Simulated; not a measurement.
## Abstraction of H: C3H6F2 + BH(CH2)(CH3) → C3H5F2 + BH(CH3)2

Species: C3H6F2 `CC(F)CF`, singlet; BH(CH2)(CH3), doublet; C3H5F2 `C[C](F)CF`, doublet; BH(CH3)2, singlet. A radical takes H: the energy is the difference in strength between two C–H bonds in different surroundings.

Shapes, held fixed at every level: PBE0-D4/def2-TZVP. Flexible molecules stand in one conformer, not always the lowest. Programs: an electronic-structure code. The zero-point and thermal change to 298 K, harmonic and unscaled (PBE0-D4/def2-TZVP), is -2.5 kJ/mol.

```
               level                   kind  ΔH(298 K) (kJ/mol)  less CCSD(T)/CBS estimate
        MP2/def2-SVP    perturbation theory               +11.6                       -0.2
      MP2/def2-TZVPP    perturbation theory               +12.9                       +1.1
       HF/def2-TZVPP           Hartree–Fock               +22.5                      +10.7
r2SCAN-D4/def2-TZVPP               meta-GGA                -3.6                      -15.4
 B3LYP-D4/def2-TZVPP          global hybrid                +0.4                      -11.4
 BHLYP-D4/def2-TZVPP          global hybrid                +9.4                       -2.4
  CCSD(T)/def2-TZVPP  coupled cluster or CI               +12.3                       +0.5
CCSD(T)/CBS estimate  coupled cluster or CI               +11.8                        0.0
```

The highest level, CCSD(T)/CBS estimate, gives ΔH(298 K) = +11.8 kJ/mol; the levels span -3.6 to +22.5. They disagree on the sign: 7 of 8 are positive. The column of differences is taken from that level and isn't an error. No measured value is set beside it here. Open shells run unrestricted. The CBS estimate extrapolates MP2 from def2-TZVPP and def2-QZVPP and adds CCSD(T) − MP2 in the triple-zeta set, cores frozen.

Time and hardware: 24 of the runs behind this (inputs of 9 to 11 atoms) needed 1.6 s to 9.5 min of wall time each (median 4.3 s), on 2 to 4 threads (processor not recorded). For example: BHLYP-D4/def2-TZVPP single point (4 runs), 1.6 to 4.2 s each; B3LYP-D4/def2-TZVPP single point (4 runs), 1.8 to 5.5 s each; r2SCAN-D4/def2-TZVPP single point (4 runs), 2.5 to 4.9 s each; PBE0-D4/def2-TZVP vibrational analysis (4 runs), 40 s to 2.3 min each. Each time covers all that its run computed. The program was a development build.
